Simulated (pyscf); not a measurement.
PySCF, gas phase, ωB97X-D3(BJ)/def2-SVP geometries. MP2 and CC: frozen core, UHF for open shells. ΔMP2 is the change of the MP2 total energy from the triple- to the quadruple-zeta basis.

### Question
How much does it cost (ΔH, 298 K, CCSD(T)/def2-TZVPP + ΔMP2(QZVPP)) to split `[CH2]=[CH][ZnH]` at its C–Zn bond into •HC=CH₂ + ZnH•?

### Answer
C–Zn to •HC=CH₂ + ZnH•: 3.63 eV. The radicals are drawn with the spin at the cut bond; how far it spreads was not checked. Other isomers of •HC=CH₂ were not searched in full and may lie lower. The CCSD(T) − MP2 part came from the unnamed code, without density fitting, on the same reference. A UHF reference is spin-contaminated (<S²> up to 0.96), which harms MP2 most. The frozen core leaves the outer d or s,p core shells of the metals and heavy elements correlated in the MP2 and CC values, and def2-TZVPP describes them poorly, which can shift differences by a few kcal/mol. Elements up to Kr have no core potential and no relativistic terms here.
